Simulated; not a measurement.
The input, for the program:

```yaml
crystal:
  periodic: [false, false, false]
  atoms:
    - {symbol: F, position_ang: [0.000000, -0.189970, 2.185434]}
    - {symbol: B, position_ang: [0.000000, 0.665666, 1.189921]}
    - {symbol: Ge, position_ang: [0.000000, -0.060678, -0.721086]}
    - {symbol: H, position_ang: [0.000000, 0.813817, -1.988494]}
basis:
  gaussian: {orbitals: STO-3G}
magnetization: {spin_polarized: false, initial_magnetization: 1}
correlation: {method: fic_mrcisd_q_relaxed, electrons: outside_noble_gas, active_space: {window: {electrons: 1, orbitals: 6}, states: [{multiplicity: 2, weights: [1, 0.5, 1]}], root: 0}}
```

```sh
$ dft run in.yaml --threads 1 --pin off --events-out ev --progress --plain --max-ram 2393MiB
```

Output:

```
411 factors; integrals over basis functions are off by at most 5.8e-8 eV
mean field evaluation 1: about -59172.9978 eV, gradient 2.0e1 eV
mean field evaluation 2: about -59173.0338 eV, gradient 2.0e1 eV
mean field evaluation 4: about -59174.6211 eV, gradient 1.9e0 eV
mean field evaluation 8: about -59174.6528 eV, gradient 3.2e-2 eV
mean field evaluation 16: about -59174.1518 eV, gradient 1.6e-1 eV
mean field evaluation 32: about -59174.1263 eV, gradient 1.6e0 eV
mean field -59174.65173346 eV, -2174.6283411852 hartree, gradient 1.6e-6 eV, S^2 0.750000; 5 other end points of the search recorded, 0 dependent functions left out
reference -59174.65173346 eV, -2174.6283411852 hartree; 24, 23 occupied and 5, 6 virtual orbitals, 411 factors
state -59174.31572396 eV, -2174.6159930638 hartree
state -59173.67250113 eV, -2174.5923550606 hartree
state -59170.08141818 eV, -2174.4603851965 hartree
contracted CI cycle   1: correlation 0.00000000 eV, 0.0000000000 hartree, residual 1.18e1 eV
contracted CI cycle   2: correlation -3.23639176 eV, -0.1189352035 hartree, residual 3.20e0 eV
contracted CI cycle   3: correlation -3.61884189 eV, -0.1329899865 hartree, residual 1.23e0 eV
contracted CI cycle   4: correlation -3.68152839 eV, -0.1352936728 hartree, residual 6.44e-1 eV
...
state -59174.31572396 eV, -2174.6159930638 hartree; corrected -59178.68565682 eV, -2174.7765851342 hartree
...
state -59173.67250113 eV, -2174.5923550606 hartree; corrected -59177.02560093 eV, -2174.7155792055 hartree
...
contracted CI cycle  27: correlation -4.12420836 eV, -0.1515618617 hartree, residual 1.52e-3 eV
contracted CI cycle  28: correlation -4.12420850 eV, -0.1515618667 hartree, residual 1.67e-3 eV
contracted CI cycle  29: correlation -4.12420833 eV, -0.1515618608 hartree, residual 1.66e-3 eV
contracted CI cycle  30: correlation -4.12420843 eV, -0.1515618645 hartree, residual 7.19e-4 eV
contracted CI cycle  31: correlation -4.12420845 eV, -0.1515618651 hartree, residual 3.25e-4 eV
contracted CI cycle  32: correlation -4.12420846 eV, -0.1515618653 hartree, residual 2.02e-4 eV
contracted CI cycle  33: correlation -4.12420845 eV, -0.1515618650 hartree, residual 6.54e-4 eV
contracted CI cycle  34: correlation -4.12420845 eV, -0.1515618652 hartree, residual 1.27e-4 eV
contracted CI cycle  35: correlation -4.12420846 eV, -0.1515618652 hartree, residual 6.62e-5 eV
contracted CI cycle  36: correlation -4.12420846 eV, -0.1515618652 hartree, residual 3.58e-5 eV
state -59170.08141818 eV, -2174.4603851965 hartree; corrected -59175.91905406 eV, -2174.6749143583 hartree
Total energy: -59178.68565682 eV, -2174.7765851342 hartree
```

Before any correction even the lowest state lies above the reference determinant, by 0.34 eV, so the averaged orbitals or the space serve it badly.

Ran on 1 thread of Intel Xeon Platinum 8259CL, shared host: 2.7 s wall, 0.1 GiB peak host memory.
